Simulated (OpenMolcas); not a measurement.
**NH3 (ammonia): a chain of runs**

Aim: a series of 9 runs (UHF/def2-TZVPPD, CASSCF(2,2)/def2-TZVPPD, CASPT2(2,2)/def2-TZVPPD, CASPT2[IPEA 0](2,2)/def2-TZVPPD, SC-NEVPT2(2,2)/def2-TZVPPD, PC-NEVPT2(2,2)/def2-TZVPPD, MC-PDFT[tPBE](2,2)/def2-TZVPPD, MC-PDFT[ftPBE](2,2)/def2-TZVPPD, and more) of NH3 (ammonia). 

The calculation is run with OpenMolcas 26.06.

**1. The structure to begin with**

NH3 has 4 atoms, charge 0, and is taken as a singlet. SMILES: `N`. The N1–H4 distance was set to 1.519 Å, away from the relaxed value. At this shape a bond of the SMILES string is far longer than usual.

Bond lengths: N1–H2 1.013 Å, N1–H3 1.013 Å. Angles: H2–N1–H3 107.1°. A long bond or contact: N1–H4 1.519 Å.

**2. The energy at UHF/def2-TZVPPD (run 1)**

input.xyz reads:

```xyz
4

N     -0.338349     0.197060     0.537033
H      0.222031    -0.354230     1.175283
H     -1.155919    -0.354350     0.307193
H      0.466920     0.354280    -0.741200
```

step1.inp reads:

```
&GATEWAY
 BasLib = $CurrDir
 Coord = input.xyz
 Basis = def2-TZVPPD
 Group = NoSym

&SEWARD

&SCF
 UHF
 Scramble = 0.25
 PrOrbitals = 1
```

The basis set def2-TZVPPD is read from a file made from the Basis Set Exchange's data (not shown).

The run is started by

```
export MOLCAS_MEM=1860
pymolcas step1.inp > step1.log
```

Standard output:

```text
--- Start Module: gateway ---
[...]
--- Stop Module: gateway /rc=_RC_ALL_IS_WELL_ ---
--- Start Module: seward ---
[...]
      Basis functions           88
--- Stop Module: seward /rc=_RC_ALL_IS_WELL_ ---
[...]
--- Start Module: scf ---
[...]
       Convergence after  30 Iterations
[...]
::    Total SCF energy                                -56.1249914516
[...]
      Total spin, S                                     0.1718236520
[...]
      Total electronic charge=   10.000000
      Total            charge=   -0.000000
[...]
      Dipole Moment (debye):
      Origin of the operator (angstrom)=   -0.3059    0.1411    0.4855
                   X=  1.4501E-01               Y= -1.4139E+00               Z= -2.2996E-01           Total=  1.4398E+00
      Quadrupole Moment (debye*angstrom):
[...]
--- Stop Module: scf /rc=_RC_ALL_IS_WELL_ ---
[...]
```

Run time: 11 s. Hardware: 1 thread of Arm Neoverse V1, shared host; peak memory 0.48 GiB.

**3. The energy at CASSCF(2,2)/def2-TZVPPD (run 2)**

input.xyz is that of step 2.

step2.input reads:

```
>>> EXPORT MOLCAS_PRINT=2

&GATEWAY
 BasLib = $CurrDir
 Coord = input.xyz
 Basis = def2-TZVPPD
 Group = NoSym

&SEWARD

&RASSCF
 FileOrb = $CurrDir/step1.UnaOrb
 Spin = 1
 Nactel = 2 0 0
 Inactive = 4
 Ras2 = 2
 OrbListing = Nothing
 OrbAppear = Compact
```

The basis set def2-TZVPPD is read from a file made from the Basis Set Exchange's data (not shown).

The run is started by

```
export MOLCAS_MEM=1860
pymolcas step2.input > step2.log
```

Standard output:

```text
--- Start Module: gateway ---
[...]
--- Stop Module: gateway /rc=_RC_ALL_IS_WELL_ ---
--- Start Module: seward ---
[...]
      Basis functions           88
--- Stop Module: seward /rc=_RC_ALL_IS_WELL_ ---
[...]
--- Start Module: rasscf ---
[...]
      Number of active orbitals                  2
[...]
      Spin quantum number                      0.0
[...]
      Active orbitals                            2
[...]
      Number of CSFs                             3
[...]
      Number of root(s) required                 1
[...]
      Convergence after 13 iterations
[...]
      printout of CI-coefficients larger than  0.05 for root  1
      energy=     -56.165010
      conf/sym  11     Coeff  Weight
             1  20   0.97324 0.94720
             3  02  -0.22978 0.05280
      Natural orbitals and occupation numbers for root  1
      sym 1:   1.894405   0.105595
      ************************************************************************************************************************
      *                                                    Final results                                                     *
[...]
::    RASSCF root number  1 Total energy:    -56.16501026
[...]
      Total electronic charge=   10.000000
      Total            charge=   -0.000000
[...]
      Dipole Moment (debye):
      Origin of the operator (angstrom)=   -0.3059    0.1411    0.4855
                   X=  1.6108E-01               Y= -1.4340E+00               Z= -2.5547E-01           Total=  1.4654E+00
      Quadrupole Moment (debye*angstrom):
[...]
--- Stop Module: rasscf /rc=_RC_ALL_IS_WELL_ ---
[...]
```

Run time: 8.4 s. Hardware: 1 thread of Arm Neoverse V1, shared host; peak memory 0.48 GiB.

Runs 3 to 5 aren't shown in full; the table further down has their settings and results.

**4. The energy at PC-NEVPT2(2,2)/def2-TZVPPD (run 6)**

input.xyz is that of step 3.

step6.inp reads:

```
&gateway
  baslib=$CurrDir
  coord=input.xyz
  basis=def2-TZVPPD
  group=NoSym

&seward

&rasscf
  fileorb=$CurrDir/step2.RasOrb
  spin=1
  nactel=2 0 0
  inactive=4
  ras2=2
  orblisting=Nothing
  orbappear=Compact

&caspt2
  pc-nevpt2
  frozen=1
```

The basis set def2-TZVPPD is read from a file made from the Basis Set Exchange's data (not shown).

The run is started by

```
export MOLCAS_MEM=1860
pymolcas step6.inp > step6.log
```

Standard output:

```text
--- Start Module: gateway ---
[...]
--- Stop Module: gateway /rc=_RC_ALL_IS_WELL_ ---
[...]
      Basis functions           88
[...]
--- Start Module: rasscf ---
[...]
      Number of active orbitals                  2
[...]
      Spin quantum number                      0.0
[...]
      Active orbitals                            2
[...]
      Number of CSFs                             3
[...]
      Number of root(s) required                 1
[...]
      Convergence after  4 iterations
[...]
      printout of CI-coefficients larger than  0.05 for root  1
      energy=     -56.165010
      conf/sym  11     Coeff  Weight
             1  20   0.97324 0.94720
             3  02  -0.22978 0.05280
      Natural orbitals and occupation numbers for root  1
      sym 1:   1.894405   0.105595
      ************************************************************************************************************************
      *                                                    Final results                                                     *
[...]
::    RASSCF root number  1 Total energy:    -56.16501026
[...]
      Total electronic charge=   10.000000
      Total            charge=   -0.000000
[...]
      Dipole Moment (debye):
      Origin of the operator (angstrom)=   -0.3059    0.1411    0.4855
                   X=  1.6108E-01               Y= -1.4340E+00               Z= -2.5547E-01           Total=  1.4654E+00
      Quadrupole Moment (debye*angstrom):
[...]
--- Stop Module: rasscf /rc=_RC_ALL_IS_WELL_ ---
[...]
--- Start Module: caspt2 ---
[...]
 ###    WARNING: User changed nr of frozen orbitals.                         ###
 ###############################################################################
[...]
      E2 (Variational):          -0.2100777399
[...]
      E2 (Variational):          -0.2099795748
      Total energy:             -56.3749898310
[...]
      Reference weight:           0.94154
[...]
::    PC-NEVPT2 Root  1     Total energy:    -56.37508800
[...]
--- Stop Module: caspt2 /rc=_RC_ALL_IS_WELL_ ---
[...]
```

Run time: 6 s. Hardware: 1 thread of Arm Neoverse V1, shared host; peak memory 0.48 GiB.

Runs 7 to 8 aren't shown in full; the table further down has their settings and results.

**5. The energy at MRCI(2,2)/def2-TZVPPD (run 9)**

input.xyz is that of step 4.

step9.input reads:

```
&GATEWAY
 BasLib = $CurrDir
 Coord = input.xyz
 Basis = def2-TZVPPD
 Group = NoSym

&SEWARD

&RASSCF
 FileOrb = $CurrDir/step2.RasOrb
 Spin = 1
 Nactel = 2 0 0
 Inactive = 4
 Ras2 = 2
 OrbListing = Nothing
 OrbAppear = Compact

&MOTRA
 LumOrb
 Frozen = 1

&GUGA
 Electrons = 8
 Spin = 1
 Inactive = 3
 Active = 2
 CIAll = 1

&MRCI
 SDCI
```

The basis set def2-TZVPPD is read from a file made from the Basis Set Exchange's data (not shown).

The run is started by

```
export MOLCAS_MEM=1860
pymolcas step9.input > step9.log
```

Standard output:

```text
--- Start Module: gateway ---
[...]
--- Stop Module: gateway /rc=_RC_ALL_IS_WELL_ ---
[...]
      Basis functions           88
[...]
      Number of active orbitals                  2
[...]
      Spin quantum number                      0.0
[...]
      Active orbitals                            2
[...]
      Number of CSFs                             3
[...]
      Number of root(s) required                 1
[...]
      Convergence after  4 iterations
[...]
      printout of CI-coefficients larger than  0.05 for root  1
      energy=     -56.165010
      conf/sym  11     Coeff  Weight
             1  20   0.97324 0.94720
             3  02  -0.22978 0.05280
      Natural orbitals and occupation numbers for root  1
      sym 1:   1.894405   0.105595
      ************************************************************************************************************************
      *                                                    Final results                                                     *
[...]
::    RASSCF root number  1 Total energy:    -56.16501026
[...]
      Dipole Moment (debye):
      Origin of the operator (angstrom)=   -0.3059    0.1411    0.4855
                   X=  1.6108E-01               Y= -1.4340E+00               Z= -2.5547E-01           Total=  1.4654E+00
      Quadrupole Moment (debye*angstrom):
[...]
      *** WARNING: Default frozen orbitals is overwritten by user input.
      *** Default values:   1
[...]
--- Start Module: guga ---
[...]
--- Stop Module: guga /rc=_RC_ALL_IS_WELL_ ---
--- Start Module: mrci ---
[...]
       (But an ACPF correction will be computed)
       USE THE DEFAULT ACPF G-VALUE GFAC=  0.25000000000000000
[...]
                      CI ENERGY:   -56.38117665
[...]
                ACPF CORRECTION:    -0.01079062
[...]
      Total electronic charge=   10.000000
      Total            charge=    0.000000
[...]
     ACPF CORRECTION:     -0.01079062
[...]
  CI State   1     Total energy:    -56.38117665     QDav:     -0.01463095     QACPF:     -0.01079062
[...]
--- Stop Module: mrci /rc=_RC_ALL_IS_WELL_ ---
[...]
```

Run time: 11 s. Hardware: 1 thread of Arm Neoverse V1, shared host; peak memory 0.48 GiB.

**6. Overview of the runs**

| run | level | scramble | active rule | energy (Eh) | dipole moment (D) of the reference | wall time |
| --- | --- | --- | --- | --- | --- | --- |
| 1 | UHF/def2-TZVPPD | 0.25 | – | -56.124991 | 1.44 | 11 s |
| 2 | CASSCF(2,2)/def2-TZVPPD | – | uhf natural orbitals | -56.165010 | 1.47 | 8.4 s |
| 3 | CASPT2(2,2)/def2-TZVPPD | – | uhf natural orbitals | -56.375600 | 1.47 | 6.3 s |
| 4 | CASPT2[IPEA 0](2,2)/def2-TZVPPD | – | uhf natural orbitals | -56.377382 | 1.47 | 6.3 s |
| 5 | SC-NEVPT2(2,2)/def2-TZVPPD | – | uhf natural orbitals | -56.374990 | 1.47 | 6 s |
| 6 | PC-NEVPT2(2,2)/def2-TZVPPD | – | uhf natural orbitals | -56.375088 | 1.47 | 6 s |
| 7 | MC-PDFT[tPBE](2,2)/def2-TZVPPD | – | uhf natural orbitals | -56.423753 | 1.47 | 6.3 s |
| 8 | MC-PDFT[ftPBE](2,2)/def2-TZVPPD | – | uhf natural orbitals | -56.448376 | 1.47 | 6.3 s |
| 9 | MRCI(2,2)/def2-TZVPPD | – | uhf natural orbitals | -56.381177 | 1.47 | 11 s |

**7. What came out**

| quantity | value |
| --- | --- |
| run 9, MRCI(2,2)/def2-TZVPPD: total energy | -56.38118 Eh |
| run 9, MRCI(2,2)/def2-TZVPPD: dipole moment (CASSCF density) | 1.47 D |

**Reading.** Below the UHF energy at the same shape and in the same basis (def2-TZVPPD): CASSCF(2,2) -40.0 mEh; CASPT2(2,2) -250.6 mEh; CASPT2[IPEA 0](2,2) -252.4 mEh; SC-NEVPT2(2,2) -250.0 mEh; PC-NEVPT2(2,2) -250.1 mEh; MRCI(2,2) -256.2 mEh. Spin contamination of the reference: run 1 ⟨S²⟩ = 0.20. All runs together took 68 s, the longest 11 s.
